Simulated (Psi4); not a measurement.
# SiH2O (oxosilane) at CCSD(T)/def2-TZVPP

Aim: the vertical ionisation energy of SiH2O (oxosilane) at CCSD(T)/def2-TZVPP, from 2 runs. 

The results are computed with Psi4 1.11.

1 further run of the same task is left out (set aside as unsound or not needed).

## 1. The system as given

The species is SiH2O (4 atoms), meant as a singlet with charge 0. As SMILES, `O=[SiH2]`. Geometry: relaxed at PBE0-D4/def2-TZVP.

Bond lengths: O1–Si2 1.516 Å, Si2–H3 1.485 Å, Si2–H4 1.486 Å. Angles: O1–Si2–H3 124.0°, O1–Si2–H4 124.0°, H3–Si2–H4 111.9°.

## 2. A single-point energy at CCSD(T)/def2-TZVPP

File h2osi.xyz:

```xyz
4
H2OSi
O     -0.283200     0.413500     1.469500
Si    -0.006700     0.009800     0.034900
H      0.439900    -1.346000    -0.376200
H     -0.150000     0.922700    -1.128300
```

File h2osi_ase.py:

```python
import numpy as np
from ase.calculators.psi4 import Psi4
from ase.io import read

atoms = read('h2osi.xyz')
calc = Psi4(atoms=atoms, method='ccsd(t)', basis='def2-TZVPP', memory='2200MB', num_threads=1, charge=0, multiplicity=1, label='psi4-calc')
calc.psi4.set_options({'puream': True, 'e_convergence': 1e-09, 'd_convergence': 1e-08, 'scf_type': 'pk', 'num_frozen_docc': 6})
atoms.calc = calc

print(f'energy: {atoms.get_potential_energy():.6f} eV')
```

On the command line:

```
$ python h2osi_ase.py
```

psi4-calc.dat:

```text
[...]
  Running in c1 symmetry.
[...]
  Nuclear repulsion =   52.484789994440831
[...]
  Multiplicity = 1
[...]
  Nalpha       = 12
  Nbeta        = 12
[...]
    Number of basis functions: 101
[...]
   @RHF iter   1:  -364.82811283906722   -7.08077e-01   6.07018e-03 DIIS/ADIIS
[...]
   @RHF iter  11:  -364.98586165312247   -2.16005e-12   2.96342e-09 DIIS
[...]
    Orbital Energies [Eh]
    ---------------------
    Doubly Occupied:
       1A    -68.823242     2A    -20.509353     3A     -6.171754
       4A     -4.279984     5A     -4.276399     6A     -4.276297
       7A     -1.245031     8A     -0.700822     9A     -0.550978
      10A     -0.523340    11A     -0.454242    12A     -0.443132
[...]
  @RHF Final Energy:  -364.98586165312247
   => Energetics <=
    Nuclear Repulsion Energy =             52.4847899944408312
    One-Electron Energy =                -610.4321563317603250
    Two-Electron Energy =                 192.9615046841970525
    Total Energy =                       -364.9858616531224698
[...]
 Multipole Moments:
 ------------------------------------------------------------------------------------
     Multipole            Electronic (a.u.)      Nuclear  (a.u.)        Total (a.u.)
 ------------------------------------------------------------------------------------
 L = 1.  Multiply by 2.5417464519 to convert [e a0] to [Debye]
 Dipole X            :         -0.1387611            0.4532372            0.3144761
 Dipole Y            :          0.2026654           -0.6618064           -0.4591410
 Dipole Z            :          0.7207813           -2.3521705           -1.6313892
 Magnitude           :                                                    1.7236985
[...]
      * MP2 total energy                      = -365.346506423915002
[...]
      * CCSD total energy                     = -365.357073888606578
[...]
      * CCSD(T) total energy                  = -365.372736721739329
```

Standard output:

```text
energy: -9942.298582 eV
```

Run time: 58 s. Hardware: 1 thread of Intel Xeon Platinum 8259CL at 2.50GHz (Skylake/Cascade Lake), shared host; peak memory 1.1 GiB.

## 3. The doublet cation, same level

h2osi.xyz is that of step 2.

File run.py:

```python
import psi4

psi4.set_memory('2200 MB')
psi4.set_num_threads(1)
psi4.set_output_file('run.log', False)

with open('h2osi.xyz') as f:
    atoms = ''.join(f.readlines()[2:])
geom = psi4.geometry('1 2\n' + atoms + 'symmetry c1')

psi4.set_options({
    'basis': 'def2-TZVPP',
    'reference': 'uhf',
    'puream': True,
    'e_convergence': 1e-09,
    'd_convergence': 1e-08,
    'scf_type': 'pk',
    'num_frozen_docc': 6,
    'maxiter': 100,
})

e = psi4.energy('ccsd(t)')
print(f'total energy {e:.8f} hartree = {e * 27.211386:.5f} eV')
```

On the command line:

```
$ python run.py
```

run.log:

```text
[...]
  Running in c1 symmetry.
[...]
  Nuclear repulsion =   52.484789994440831
[...]
  Multiplicity = 2
[...]
  Nalpha       = 12
  Nbeta        = 11
[...]
    Number of basis functions: 101
[...]
   @UHF iter   1:  -364.36557455893370   -2.45539e-01   5.80973e-03 ADIIS/DIIS
[...]
   @UHF iter  16:  -364.65674599574322   -1.26192e-11   7.44751e-09 DIIS
[...]
   @S^2 Observed:                7.603688602E-01
[...]
    Orbital Energies [Eh]
    ---------------------
    Alpha Occupied:
       1A    -69.126267     2A    -20.934705     3A     -6.475705
       4A     -4.581953     5A     -4.581525     6A     -4.578993
       7A     -1.706665     8A     -1.004725     9A     -0.982583
      10A     -0.885104    11A     -0.882380    12A     -0.770967
    Alpha Virtual:
      13A     -0.211372    14A     -0.128629    15A     -0.070418
      16A     -0.017904    17A      0.024439    18A      0.051293
      19A      0.068936    20A      0.079824    21A      0.105160
      22A      0.185433    23A      0.195051    24A      0.223921
      25A      0.292439    26A      0.350778    27A      0.428810
[...]
  @UHF Final Energy:  -364.65674599574322
   => Energetics <=
    Nuclear Repulsion Energy =             52.4847899944408312
    One-Electron Energy =                -602.5331818962806665
    Two-Electron Energy =                 185.3916459060966702
    Total Energy =                       -364.6567459957432220
  UHF NO Occupations:
  HONO-2 :   10  A 1.9982821
  HONO-1 :   11  A 1.9981520
[...]
 Multipole Moments:
 ------------------------------------------------------------------------------------
     Multipole            Electronic (a.u.)      Nuclear  (a.u.)        Total (a.u.)
 ------------------------------------------------------------------------------------
 L = 1.  Multiply by 2.5417464519 to convert [e a0] to [Debye]
 Dipole X            :         -0.2180512            0.4532372            0.2351860
 Dipole Y            :          0.3184558           -0.6618064           -0.3433505
 Dipole Z            :          1.1320927           -2.3521705           -1.2200779
 Magnitude           :                                                    1.2891051
[...]
      * MP2 total energy                      = -364.933968136286921
[...]
      * CCSD total energy                     = -364.964709989375365
[...]
      * CCSD(T) total energy                     = -364.974379343331293
```

Standard output:

```text
total energy -364.97437934 hartree = -9931.45872 eV
```

Wall time 2.3 min (1 thread of Intel Xeon Platinum 8259CL at 2.50GHz (Skylake/Cascade Lake), shared host); peak memory 1.2 GiB.

## 4. Summary of results

Level: CCSD(T)/def2-TZVPP, 6 core orbitals frozen.

| quantity | value |
| --- | --- |
| singlet SiH2O: total energy | -365.37274 Eh |
| singlet SiH2O: HOMO energy (Hartree–Fock orbitals) | -12.06 eV |
| singlet SiH2O: LUMO energy (Hartree–Fock orbitals) | 0.97 eV |
| singlet SiH2O: HOMO–LUMO gap (Hartree–Fock orbitals) | 13.02 eV |
| singlet SiH2O: correlation energy (6 core orbitals frozen) | -386.9 mEh |
| singlet SiH2O: (T) correction | -15.66 mEh |
| singlet SiH2O: T1 diagnostic | 0.022 |
| doublet cation: total energy | -364.97438 Eh |
| doublet cation: HOMO energy (Hartree–Fock orbitals) (highest over α and β) | -20.98 eV |
| doublet cation: LUMO energy (Hartree–Fock orbitals) (lowest over α and β) | -6.70 eV |
| doublet cation: correlation energy (6 core orbitals frozen) | -317.6 mEh |
| doublet cation: (T) correction | -9.67 mEh |
| doublet cation: ⟨S²⟩ of the reference determinant | 0.760 |
| doublet cation: T1 diagnostic | 0.043 |
| vertical ionisation energy (to the doublet cation) | 10.840 eV |

What this shows: Removing an electron at fixed nuclei costs 10.84 eV (250 kcal/mol). The T1 diagnostic (singlet SiH2O) of 0.022 is above the customary mark for such species, so a single reference may not serve. The triples (singlet SiH2O) make up 4.0 % of the correlation energy. The triples (doublet cation) make up 3.0 % of the correlation energy.
